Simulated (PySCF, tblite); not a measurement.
# SiBH3 (triplet): changes of charge

What do calculations give for the changes of charge of SiBH3 (triplet) (`B[SiH]`)?

Programs: tblite 0.8.0 and PySCF 2.14.0, with routines of our own; each step states its level. All values are computed. Atoms count from 0.

### Step 1. The system as given

5 atoms, charge 0, multiplicity 3; geometry from: start built from the parent or by distance geometry.

### Step 2. Optimising the geometry with GFN2-xTB

The job: settings as JSON, then the geometry in Å.

```
{"job": {"kind": "relax", "xc": "GFN2-xTB", "basis": "xTB"}, "charge": 0, "multiplicity": 3}
B     -0.680200    -0.015200     0.106600
Si     1.098700    -0.670400     0.258900
H     -1.527500    -0.775600    -0.225200
H     -0.942500     1.162300     0.060700
H      2.068800     0.304600    -0.235400
```

On the command line:

```sh
$ OMP_NUM_THREADS=1 python redox_run.py task.json out
```

This one command runs all jobs of the session in turn.

Standard output:

```text
step      E/eV     max force
  0    -118.70507    0.932
  1    -118.73306    0.701
  2    -118.78705    0.695
  3    -118.80313    0.645
  4    -118.87813    0.422
  5    -118.88559    0.380
  6    -118.90546    0.498
  7    -118.91895    0.590
  8    -118.93442    0.486
  9    -118.94526    0.359
 10    -118.95232    0.289
 11    -118.95754    0.229
 12    -118.96162    0.196
 13    -118.96335    0.147
 14    -118.96479    0.125
 15    -118.96616    0.109
 16    -118.96678    0.049
 17    -118.96693    0.026
 18    -118.96697    0.025
 19    -118.96702    0.026
 20    -118.96721    0.042
 21    -118.96743    0.049
 22    -118.96761    0.032
 23    -118.96766    0.018
 24    -118.96767    0.015
 25    -118.96768    0.014
 26    -118.96769    0.010
```

Relaxation path:

| step | energy from step 0 (eV) | largest force (eV/Å) |
| --- | --- | --- |
| 0 | 0.0000 | 0.9317 |
| 1 | -0.0280 | 0.7006 |
| 2 | -0.0820 | 0.6947 |
| 3 | -0.0981 | 0.6452 |
| 4 | -0.1731 | 0.4218 |
| 5 | -0.1805 | 0.3805 |
| 6 | -0.2004 | 0.4979 |
| 7 | -0.2139 | 0.5900 |
| 8 | -0.2293 | 0.4864 |
| 9 | -0.2402 | 0.3594 |
| 10 | -0.2472 | 0.2891 |
| 11 | -0.2525 | 0.2289 |
| 12 | -0.2565 | 0.1957 |
| 13 | -0.2583 | 0.1467 |
| 14 | -0.2597 | 0.1246 |
| 15 | -0.2611 | 0.1091 |
| 16 | -0.2617 | 0.0488 |
| 17 | -0.2619 | 0.0258 |
| 18 | -0.2619 | 0.0248 |
| 19 | -0.2619 | 0.0257 |
| 20 | -0.2621 | 0.0416 |
| 21 | -0.2624 | 0.0490 |
| 22 | -0.2625 | 0.0320 |
| 23 | -0.2626 | 0.0177 |
| 24 | -0.2626 | 0.0153 |
| 25 | -0.2626 | 0.0136 |
| 26 | -0.2626 | 0.0097 |

Close pairs (by a distance rule), those that changed most:

| bond | before (Å) | after (Å) | change (Å) |
| --- | --- | --- | --- |
| B0–H3 | 1.207 | 1.180 | -0.028 |
| B0–Si1 | 1.902 | 1.878 | -0.024 |
| Si1–H4 | 1.462 | 1.476 | +0.015 |
| B0–H2 | 1.186 | 1.176 | -0.009 |

The final coordinates are the input of the step that follows.

### Step 3. Infrared spectrum with GFN2-xTB

The job: settings as JSON, then the geometry in Å.

```
{"job": {"kind": "ir", "xc": "GFN2-xTB", "basis": "xTB"}, "charge": 0, "multiplicity": 3}
B     -0.744676    -0.008997    -0.003079
Si     1.063932    -0.514835    -0.027967
H     -1.600870    -0.815647    -0.016880
H     -1.048547     1.130225     0.030534
H      2.347405     0.214959    -0.016979
```

Standard output:

```text
mode    cm-1     km/mol
  1     412.2     25.95
  2     430.4     15.50
  3     671.6     47.00
  4     725.1      4.63
  5     859.9     24.14
  6    1183.5     52.23
  7    2110.0    424.61
  8    2539.4    155.36
  9    2582.7    138.68
ZPE 68.873  H(298)-E 81.119  G(298)-E 3.822 kJ/mol  S 259.26 J/(mol K)
```

Which atoms move in the most intense modes:

| cm⁻¹ | km/mol | atoms |
| --- | --- | --- |
| 412 | 25.9 | H4 83 % |
| 430 | 15.5 | H4 60 %, H2 25 % |
| 672 | 47.0 | H3 41 %, H2 33 %, B0 25 % |
| 860 | 24.1 | B0 50 %, Si1 30 %, H2 11 % |
| 1184 | 52.2 | H2 41 %, H3 39 %, B0 19 % |
| 2110 | 424.6 | H4 96 % |
| 2539 | 155.4 | H3 89 % |
| 2583 | 138.7 | H2 88 % |

### Step 4. Relaxing the molecule at PBE0-D3(BJ)/ma-def2-SVP

The job: settings as JSON, then the geometry in Å.

```
{"job": {"xc": "PBE0", "basis": "ma-def2-SVP", "d3": "d3bj", "grid": 1, "kind": "geom"}, "charge": 0, "multiplicity": 3}
B     -0.744676    -0.008997    -0.003079
Si     1.063932    -0.514835    -0.027967
H     -1.600870    -0.815647    -0.016880
H     -1.048547     1.130225     0.030534
H      2.347405     0.214959    -0.016979
```

Standard output:

```text
step   0  E = -315.75056722  max force = 0.020876
step   1  E = -315.75401679  max force = 0.008525
step   2  E = -315.75454567  max force = 0.002254
step   3  E = -315.75457371  max force = 0.000212
step   4  E = -315.75457829  max force = 0.000217
optimisation converged
```

It took 4.2 s on 1 thread of Arm Neoverse V1, shared host.

The steps of the relaxation:

| step | energy from step 0 (eV) | largest force component (eV/Å) |
| --- | --- | --- |
| 0 | 0.0000 | 1.0735 |
| 1 | -0.0939 | 0.4384 |
| 2 | -0.1083 | 0.1159 |
| 3 | -0.1090 | 0.0109 |
| 4 | -0.1091 | 0.0112 |

Close pairs (by a distance rule), those that changed most:

| bond | before (Å) | after (Å) | change (Å) |
| --- | --- | --- | --- |
| B0–Si1 | 1.878 | 1.943 | +0.065 |
| B0–H3 | 1.180 | 1.210 | +0.031 |
| B0–H2 | 1.176 | 1.205 | +0.029 |
| Si1–H4 | 1.476 | 1.505 | +0.028 |

The next job starts from the end point, and lists it.

| at the end point | value |
| --- | --- |
| point group (found at 0.08 Å tolerance) | Cs |
| rotational constants (GHz, main isotopes) | 136.8, 12.760, 11.672 |
| dipole moment (D) | 0.78 |
| ⟨S²⟩ | 2.003 |

### Step 5. Harmonic vibrations (SiBH3 (triplet)): PBE0-D3(BJ)/ma-def2-SVP

The job: settings as JSON, then the geometry in Å.

```
{"job": {"xc": "PBE0", "basis": "ma-def2-SVP", "d3": "d3bj", "grid": 2, "kind": "hessian"}, "charge": 0, "multiplicity": 3}
B     -0.750802    -0.042886    -0.004250
Si     1.110134    -0.601089    -0.028046
H     -1.641817    -0.854288    -0.020421
H     -0.977784     1.145393     0.027448
H      2.265566     0.362367    -0.009462
```

Standard output:

```text
coarse grid: 4576 points
cycle   1  E = -315.6847553093  dE = -1.187e-01  |g| = 1.632e-01  |ddm| = 1.540e+00
cycle   2  E = -315.6758710774  dE =  8.884e-03  |g| = 1.977e-01  |ddm| = 6.645e-01
cycle   3  E = -315.7132170648  dE = -3.735e-02  |g| = 1.308e-02  |ddm| = 3.581e-01
cycle   4  E = -315.7135866277  dE = -3.696e-04  |g| = 7.336e-03  |ddm| = 5.196e-02
cycle   5  E = -315.7136737158  dE = -8.709e-05  |g| = 2.303e-03  |ddm| = 1.991e-02
cycle   6  E = -315.7136916200  dE = -1.790e-05  |g| = 8.063e-04  |ddm| = 1.156e-02
cycle   7  E = -315.7136933845  dE = -1.765e-06  |g| = 2.419e-04  |ddm| = 3.904e-03
final grid: 39256 points
cycle   8  E = -315.7545670367  dE = -8.482e-06  |g| = 1.365e-03  |ddm| = 1.079e-02
cycle   9  E = -315.7545667989  dE =  2.378e-07  |g| = 1.512e-03  |ddm| = 3.802e-03
cycle  10  E = -315.7545686921  dE = -1.893e-06  |g| = 1.112e-04  |ddm| = 2.355e-03
cycle  11  E = -315.7545687127  dE = -2.056e-08  |g| = 6.131e-05  |ddm| = 3.575e-04
cycle  12  E = -315.7545687179  dE = -5.263e-09  |g| = 1.714e-05  |ddm| = 2.089e-04
cycle  13  E = -315.7545687184  dE = -4.992e-10  |g| = 3.396e-06  |ddm| = 6.435e-05
cycle  14  E = -315.7545687185  dE = -3.308e-11  |g| = 9.337e-07  |ddm| = 1.471e-05
converged SCF energy = -315.7545687185

mode    cm-1
  1     431.8
  2     479.6
  3     691.9
  4     752.0
  5     801.8
  6    1092.0
  7    2167.4
  8    2570.8
  9    2692.0
ZPE 69.858  H(298)-E 81.960  G(298)-E 4.566 kJ/mol  S 259.58 J/(mol K)
```

Wall time 18 s (1 thread of Arm Neoverse V1, shared host); peak memory 0.7 GiB.

Zero-point energy 69.86 kJ/mol (xTB gave 68.87).

### Step 6. Single point (SiBH₃ (triplet)): CAM-B3LYP-D3(BJ)/ma-def2-TZVP

Geometry: PBE0-D3(BJ)/ma-def2-SVP.

The job: settings as JSON, then the geometry in Å.

```
{"job": {"kind": "sp", "xc": "CAM-B3LYP", "basis": "ma-def2-TZVP", "d3": "d3bj", "grid": 2}, "charge": 0, "multiplicity": 3}
B     -0.750802    -0.042886    -0.004250
Si     1.110134    -0.601089    -0.028046
H     -1.641817    -0.854288    -0.020421
H     -0.977784     1.145393     0.027448
H      2.265566     0.362367    -0.009462
```

Standard output:

```text
coarse grid: 4576 points
cycle   1  E = -316.0047586831  dE = -1.380e-01  |g| = 1.496e-01  |ddm| = 1.116e+00
cycle   2  E = -316.0180956660  dE = -1.334e-02  |g| = 1.081e-01  |ddm| = 3.112e-01
cycle   3  E = -316.0255763415  dE = -7.481e-03  |g| = 1.793e-02  |ddm| = 1.342e-01
cycle   4  E = -316.0262535083  dE = -6.772e-04  |g| = 7.712e-03  |ddm| = 4.405e-02
cycle   5  E = -316.0263948077  dE = -1.413e-04  |g| = 3.529e-03  |ddm| = 1.647e-02
cycle   6  E = -316.0264549568  dE = -6.015e-05  |g| = 1.862e-03  |ddm| = 1.328e-02
cycle   7  E = -316.0264713877  dE = -1.643e-05  |g| = 5.820e-04  |ddm| = 8.706e-03
cycle   8  E = -316.0264734108  dE = -2.023e-06  |g| = 1.541e-04  |ddm| = 3.374e-03
final grid: 39256 points
cycle   9  E = -316.0231406522  dE = -3.616e-06  |g| = 5.258e-04  |ddm| = 5.420e-03
cycle  10  E = -316.0231407736  dE = -1.214e-07  |g| = 1.997e-04  |ddm| = 6.460e-04
cycle  11  E = -316.0231407933  dE = -1.970e-08  |g| = 6.098e-05  |ddm| = 1.812e-04
cycle  12  E = -316.0231408002  dE = -6.945e-09  |g| = 3.534e-05  |ddm| = 1.307e-04
converged SCF energy = -316.0231408002
```

Run time: 1.9 s. Hardware: 1 thread of Arm Neoverse V1, shared host.

### Step 7. Single point (SiBH3+ (doublet)): CAM-B3LYP-D3(BJ)/ma-def2-TZVP

Geometry: PBE0-D3(BJ)/ma-def2-SVP, that of another charge or spin state.

The job: settings as JSON, then the geometry in Å.

```
{"job": {"kind": "sp", "xc": "CAM-B3LYP", "basis": "ma-def2-TZVP", "d3": "d3bj", "grid": 2}, "charge": 1, "multiplicity": 2}
B     -0.750802    -0.042886    -0.004250
Si     1.110134    -0.601089    -0.028046
H     -1.641817    -0.854288    -0.020421
H     -0.977784     1.145393     0.027448
H      2.265566     0.362367    -0.009462
```

Standard output:

```text
coarse grid: 4576 points
cycle   1  E = -315.6266808233  dE =  2.400e-01  |g| = 2.462e-01  |ddm| = 1.094e+00
cycle   2  E = -315.6607045985  dE = -3.402e-02  |g| = 2.038e-01  |ddm| = 5.956e-01
cycle   3  E = -315.6877799182  dE = -2.708e-02  |g| = 3.249e-02  |ddm| = 2.780e-01
cycle   4  E = -315.6890811674  dE = -1.301e-03  |g| = 1.595e-02  |ddm| = 5.333e-02
cycle   5  E = -315.6895008416  dE = -4.197e-04  |g| = 5.546e-03  |ddm| = 2.754e-02
cycle   6  E = -315.6896599319  dE = -1.591e-04  |g| = 2.958e-03  |ddm| = 1.963e-02
cycle   7  E = -315.6897149465  dE = -5.501e-05  |g| = 1.052e-03  |ddm| = 1.577e-02
cycle   8  E = -315.6897221334  dE = -7.187e-06  |g| = 6.073e-04  |ddm| = 5.012e-03
final grid: 39256 points
cycle   9  E = -315.6864067627  dE = -5.025e-06  |g| = 6.759e-04  |ddm| = 5.014e-03
cycle  10  E = -315.6864079143  dE = -1.152e-06  |g| = 4.168e-04  |ddm| = 1.308e-03
cycle  11  E = -315.6864085800  dE = -6.658e-07  |g| = 3.310e-04  |ddm| = 8.937e-04
cycle  12  E = -315.6864099303  dE = -1.350e-06  |g| = 2.221e-04  |ddm| = 2.365e-03
cycle  13  E = -315.6864108815  dE = -9.511e-07  |g| = 1.884e-04  |ddm| = 2.359e-03
cycle  14  E = -315.6864111370  dE = -2.555e-07  |g| = 1.873e-04  |ddm| = 6.142e-04
cycle  15  E = -315.6864106396  dE =  4.974e-07  |g| = 1.544e-04  |ddm| = 1.296e-03
cycle  16  E = -315.6864099302  dE =  7.095e-07  |g| = 6.409e-05  |ddm| = 3.401e-03
cycle  17  E = -315.6864098710  dE =  5.916e-08  |g| = 1.921e-05  |ddm| = 1.337e-03
cycle  18  E = -315.6864098714  dE = -4.383e-10  |g| = 7.699e-06  |ddm| = 1.362e-04
converged SCF energy = -315.6864098714
```

Wall time 2.9 s (1 thread of Arm Neoverse V1, shared host).

### Step 8. Optimising the geometry with GFN2-xTB

This step treats SiBH₃+ (doublet), labelled `B[SiH+]` (the label fixes atoms and charge, not where charge and spin sit).

The job: settings as JSON, then the geometry in Å.

```
{"job": {"kind": "relax", "xc": "GFN2-xTB", "basis": "xTB"}, "charge": 1, "multiplicity": 2}
B     -0.734600    -0.049000    -0.009500
Si     1.099400    -0.592400    -0.051100
H     -1.624400    -0.861900    -0.017200
H     -0.980300     1.160000     0.006800
H      2.262300     0.358500     0.001900
```

Standard output:

```text
step      E/eV     max force
  0    -107.77825    2.198
  1    -107.89954    2.100
  2    -108.21947    2.018
  3    -108.28852    1.160
  4    -108.47379    0.749
  5    -108.51978    0.665
  6    -108.53308    0.593
  7    -108.59519    1.186
  8    -108.63064    1.330
  9    -108.67980    0.812
 10    -108.69392    0.357
 11    -108.70513    0.452
 12    -108.71455    0.652
 13    -108.72922    0.695
 14    -108.73716    0.411
 15    -108.74068    0.143
 16    -108.74156    0.130
 17    -108.74199    0.067
 18    -108.74223    0.033
 19    -108.74232    0.031
 20    -108.74239    0.026
 21    -108.74242    0.019
 22    -108.74247    0.018
 23    -108.74250    0.016
 24    -108.74252    0.009
```

The steps of the relaxation:

| step | energy from step 0 (eV) | largest force (eV/Å) |
| --- | --- | --- |
| 0 | 0.0000 | 2.1976 |
| 1 | -0.1213 | 2.1005 |
| 2 | -0.4412 | 2.0183 |
| 3 | -0.5103 | 1.1598 |
| 4 | -0.6955 | 0.7495 |
| 5 | -0.7415 | 0.6646 |
| 6 | -0.7548 | 0.5926 |
| 7 | -0.8169 | 1.1863 |
| 8 | -0.8524 | 1.3304 |
| 9 | -0.9016 | 0.8122 |
| 10 | -0.9157 | 0.3566 |
| 11 | -0.9269 | 0.4518 |
| 12 | -0.9363 | 0.6516 |
| 13 | -0.9510 | 0.6947 |
| 14 | -0.9589 | 0.4107 |
| 15 | -0.9624 | 0.1432 |
| 16 | -0.9633 | 0.1299 |
| 17 | -0.9637 | 0.0669 |
| 18 | -0.9640 | 0.0329 |
| 19 | -0.9641 | 0.0311 |
| 20 | -0.9641 | 0.0257 |
| 21 | -0.9642 | 0.0192 |
| 22 | -0.9642 | 0.0181 |
| 23 | -0.9643 | 0.0163 |
| 24 | -0.9643 | 0.0088 |

Distances of close pairs at the start and the end, largest changes first:

| bond | before (Å) | after (Å) | change (Å) |
| --- | --- | --- | --- |
| B0–H3 | 1.234 | 1.171 | -0.063 |
| B0–Si1 | 1.913 | 1.865 | -0.048 |
| B0–H2 | 1.205 | 1.171 | -0.035 |
| Si1–H4 | 1.503 | 1.470 | -0.033 |

The final coordinates are the input of the step that follows.

### Step 9. Harmonic vibrations with GFN2-xTB

The job: settings as JSON, then the geometry in Å.

```
{"job": {"kind": "ir", "xc": "GFN2-xTB", "basis": "xTB"}, "charge": 1, "multiplicity": 2}
B     -0.800129     0.040126    -0.013021
Si     1.062956    -0.046257    -0.013154
H     -1.433792    -0.944228    -0.007948
H     -1.337946     1.080330    -0.017724
H      2.531453    -0.114769    -0.017254
```

Standard output:

```text
mode    cm-1     km/mol
  1     496.8      2.06
  2     523.0      1.00
  3     660.2     15.15
  4     665.0     16.24
  5     869.6      8.93
  6    1074.3      8.75
  7    2265.1     41.33
  8    2595.4      2.54
  9    2642.2      4.97
ZPE 70.530  H(298)-E 82.493  G(298)-E 8.879 kJ/mol  S 246.90 J/(mol K)
```

Which atoms move in the most intense modes:

| cm⁻¹ | km/mol | atoms |
| --- | --- | --- |
| 497 | 2.1 | H4 62 %, H2 17 %, H3 17 % |
| 660 | 15.2 | H4 25 %, H2 25 %, H3 25 %, B0 17 % |
| 665 | 16.2 | H2 38 %, H3 38 %, B0 21 % |
| 870 | 8.9 | B0 46 %, Si1 29 %, H3 12 %, H2 12 % |
| 1074 | 8.8 | H3 38 %, H2 38 %, B0 23 % |
| 2265 | 41.3 | H4 96 % |
| 2595 | 2.5 | H3 51 %, H2 45 % |
| 2642 | 5.0 | H2 47 %, H3 41 %, B0 11 % |

### Step 10. Geometry optimisation at PBE0-D3(BJ)/ma-def2-SVP

This step treats SiBH3+ (doublet), labelled `B[SiH+]` (the label fixes atoms and charge, not where charge and spin sit).

The job: settings as JSON, then the geometry in Å.

```
{"job": {"xc": "PBE0", "basis": "ma-def2-SVP", "d3": "d3bj", "grid": 1, "kind": "geom"}, "charge": 1, "multiplicity": 2}
B     -0.800129     0.040126    -0.013021
Si     1.062956    -0.046257    -0.013154
H     -1.433792    -0.944228    -0.007948
H     -1.337946     1.080330    -0.017724
H      2.531453    -0.114769    -0.017254
```

Standard output:

```text
step   0  E = -315.44419079  max force = 0.018264
step   1  E = -315.44683395  max force = 0.009350
step   2  E = -315.44702715  max force = 0.002622
step   3  E = -315.44704323  max force = 0.000353
step   4  E = -315.44704462  max force = 0.000208
optimisation converged
```

Run time: 3.8 s. Hardware: 1 thread of Arm Neoverse V1, shared host.

Along the way:

| step | energy from step 0 (eV) | largest force component (eV/Å) |
| --- | --- | --- |
| 0 | 0.0000 | 0.9392 |
| 1 | -0.0719 | 0.4808 |
| 2 | -0.0772 | 0.1348 |
| 3 | -0.0776 | 0.0182 |
| 4 | -0.0777 | 0.0107 |

Distances of close pairs at the start and the end, largest changes first:

| bond | before (Å) | after (Å) | change (Å) |
| --- | --- | --- | --- |
| B0–Si1 | 1.865 | 1.920 | +0.055 |
| B0–H2 | 1.171 | 1.204 | +0.033 |
| B0–H3 | 1.171 | 1.204 | +0.033 |
| Si1–H4 | 1.470 | 1.489 | +0.019 |

The final coordinates are the input of the step that follows.

| at the end point | value |
| --- | --- |
| point group (found at 0.08 Å tolerance) | C2v |
| rotational constants (GHz, main isotopes) | 211.6, 12.502, 11.805 |
| ⟨S²⟩ | 0.756 |

### Step 11. Harmonic vibrations (SiBH3+ (doublet), B[SiH+]): PBE0-D3(BJ)/ma-def2-SVP

The job: settings as JSON, then the geometry in Å.

```
{"job": {"xc": "PBE0", "basis": "ma-def2-SVP", "d3": "d3bj", "grid": 2, "kind": "hessian"}, "charge": 1, "multiplicity": 2}
B     -0.854385     0.043382    -0.013845
Si     1.063561    -0.045953    -0.009049
H     -1.418647    -1.019870    -0.007519
H     -1.317426     1.154485    -0.017957
H      2.550793    -0.115281    -0.021355
```

Standard output:

```text
coarse grid: 4576 points
cycle   1  E = -315.3421559179  dE =  2.442e-01  |g| = 2.309e-01  |ddm| = 1.496e+00
cycle   2  E = -315.3037511261  dE =  3.840e-02  |g| = 3.195e-01  |ddm| = 1.056e+00
cycle   3  E = -315.4048788566  dE = -1.011e-01  |g| = 2.952e-02  |ddm| = 5.755e-01
cycle   4  E = -315.4059159283  dE = -1.037e-03  |g| = 1.904e-02  |ddm| = 9.497e-02
cycle   5  E = -315.4063027398  dE = -3.868e-04  |g| = 4.293e-03  |ddm| = 2.993e-02
cycle   6  E = -315.4063511773  dE = -4.844e-05  |g| = 1.365e-03  |ddm| = 1.663e-02
cycle   7  E = -315.4063564564  dE = -5.279e-06  |g| = 2.080e-04  |ddm| = 7.284e-03
final grid: 39256 points
cycle   8  E = -315.4470358785  dE = -7.874e-06  |g| = 1.373e-03  |ddm| = 9.688e-03
cycle   9  E = -315.4470356194  dE =  2.592e-07  |g| = 1.511e-03  |ddm| = 3.898e-03
cycle  10  E = -315.4470375955  dE = -1.976e-06  |g| = 1.150e-04  |ddm| = 2.323e-03
cycle  11  E = -315.4470376197  dE = -2.416e-08  |g| = 5.702e-05  |ddm| = 3.270e-04
cycle  12  E = -315.4470376259  dE = -6.227e-09  |g| = 1.619e-05  |ddm| = 2.144e-04
cycle  13  E = -315.4470376264  dE = -4.810e-10  |g| = 3.658e-06  |ddm| = 5.202e-05
cycle  14  E = -315.4470376264  dE = -2.723e-11  |g| = 8.223e-07  |ddm| = 1.526e-05
converged SCF energy = -315.4470376264

mode    cm-1
  1    -343.7
  2     244.4
  3     655.9
  4     664.3
  5     740.8
  6     998.1
  7    2265.1
  8    2597.6
  9    2749.2
ZPE 67.344  H(298)-E 80.560  G(298)-E 4.372 kJ/mol  S 255.54 J/(mol K)
```

Wall time 17 s (1 thread of Arm Neoverse V1, shared host); peak memory 0.7 GiB.

Zero-point energy 67.34 kJ/mol (xTB gave 70.53). The log holds an imaginary mode, so this geometry is no minimum and the value is not that of one.

### Step 12. Optimising the geometry at PBE0-D3(BJ)/ma-def2-SVP

This step treats SiBH₃+ (doublet), labelled `B[SiH+]` (the label fixes atoms and charge, not where charge and spin sit).

The job: settings as JSON, then the geometry in Å.

```
{"job": {"xc": "PBE0", "basis": "ma-def2-SVP", "d3": "d3bj", "grid": 1, "kind": "geom"}, "charge": 1, "multiplicity": 2}
B     -0.854513     0.043328    -0.026392
Si     1.063678    -0.045912     0.000702
H     -1.418953    -1.019711     0.000659
H     -1.317738     1.154435    -0.009775
H      2.549557    -0.115941    -0.171348
```

Standard output:

```text
step   0  E = -315.44727204  max force = 0.003629
step   1  E = -315.44589376  max force = 0.027345
step   2  E = -315.44742934  max force = 0.003493
step   3  E = -315.44776310  max force = 0.004324
step   4  E = -315.44805159  max force = 0.004410
step   5  E = -315.44883909  max force = 0.007882
step   6  E = -315.44993769  max force = 0.016152
step   7  E = -315.45093775  max force = 0.016822
step   8  E = -315.45110976  max force = 0.016359
step   9  E = -315.45203530  max force = 0.007881
step  10  E = -315.45223408  max force = 0.002010
step  11  E = -315.45226804  max force = 0.000151
step  12  E = -315.45226886  max force = 0.000106
optimisation converged
```

Run time: 10 s. Hardware: 1 thread of Arm Neoverse V1, shared host.

Along the way: (the energy doesn't fall at every step)

| step | energy from step 0 (eV) | largest force component (eV/Å) |
| --- | --- | --- |
| 0 | 0.0000 | 0.1866 |
| 1 | 0.0375 | 1.4061 |
| 2 | -0.0043 | 0.1796 |
| 3 | -0.0134 | 0.2223 |
| 4 | -0.0212 | 0.2268 |
| 5 | -0.0426 | 0.4053 |
| 6 | -0.0725 | 0.8306 |
| 7 | -0.0997 | 0.8650 |
| 8 | -0.1044 | 0.8412 |
| 9 | -0.1296 | 0.4053 |
| 10 | -0.1350 | 0.1034 |
| 11 | -0.1359 | 0.0078 |
| 12 | -0.1360 | 0.0055 |

Close pairs (by a distance rule), those that changed most:

| bond | before (Å) | after (Å) | change (Å) |
| --- | --- | --- | --- |
| B0–Si1 | 1.920 | 1.985 | +0.065 |
| Si1–H4 | 1.497 | 1.497 | -0.001 |
| B0–H3 | 1.204 | 1.204 | +0.001 |
| B0–H2 | 1.204 | 1.204 | +0.000 |

The next job starts from the end point, and lists it.

| at the end point | value |
| --- | --- |
| point group (found at 0.08 Å tolerance) | Cs |
| rotational constants (GHz, main isotopes) | 141.5, 11.927, 11.623 |
| ⟨S²⟩ | 0.759 |

(Continued in part 2 of 4.)
